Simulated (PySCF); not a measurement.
A molecule has these computed properties:

```
Quantity                                                                                                Value
-------------------------------------------------------------------------------------------------  ----------
orbital gap (PBE/def2-TZVPD, PySCF; gas phase, geometry r2SCAN-D4/def2-TZVPD)                         3.61 eV
orbital gap (M06-2X/def2-TZVPD, PySCF; gas phase, geometry PBE0-D3(BJ)/def2-TZVPD)                    9.28 eV
orbital gap (r2SCAN/def2-TZVPD, PySCF; gas phase, geometry r2SCAN-D4/def2-TZVPD)                      4.22 eV
highest occupied level (PBE/def2-TZVPD, PySCF; gas phase, geometry PBE0-D3(BJ)/def2-TZVPD)           -6.24 eV
highest occupied level (PBE/def2-TZVPD, PySCF; gas phase, geometry r2SCAN-D4/def2-TZVPD)             -6.25 eV
mean static polarisability (r2SCAN/def2-TZVPD, PySCF; gas phase, geometry PBE0-D3(BJ)/def2-TZVPD)  18.0 bohr³
dipole moment (r2SCAN/def2-TZVPD, PySCF; gas phase, geometry PBE0-D3(BJ)/def2-TZVPD)                   2.28 D
dipole moment (B3LYP/def2-TZVPD, PySCF; gas phase, geometry r2SCAN-D4/def2-TZVPD)                      2.38 D
dipole moment (PBE/def2-TZVPD, PySCF; gas phase, geometry PBE0-D3(BJ)/def2-TZVPD)                      2.19 D
```

**Question.** To which candidate do these values belong?
(A) C2H2BrCl (SMILES Cl/C=C\Br)
(B) CH2O (SMILES C=O)
(C) CHF (SMILES [CH]F)
(D) C2H6Bi+ (SMILES [CH3][Bi+][CH3])

**Answer.** B, CH2O (SMILES C=O). The others differ: CHF (SMILES [CH]F) has orbital gap 1.59 eV (PBE/def2-TZVPD, PySCF; gas phase, geometry B3LYP-D3(BJ)/def2-TZVPD) and orbital gap 2.25 eV (r2SCAN/def2-TZVPD, PySCF; gas phase, geometry B3LYP-D3(BJ)/def2-TZVPD); C2H6Bi+ (SMILES [CH3][Bi+][CH3]) has mean static polarisability 61.6 bohr³ (r2SCAN/def2-TZVPD, PySCF; gas phase, geometry PBE0-D3(BJ)/def2-SVP) and orbital gap 1.77 eV (PBE/def2-TZVPD, PySCF; gas phase, geometry B3LYP-D3(BJ)/def2-SVP); C2H2BrCl (SMILES Cl/C=C\Br) has dipole moment 1.65 D (PBE/def2-TZVPD, PySCF; gas phase, geometry B3LYP-D3(BJ)/def2-SVP) and orbital gap 4.59 eV (PBE/def2-TZVPD, PySCF; gas phase, geometry B3LYP-D3(BJ)/def2-SVP).
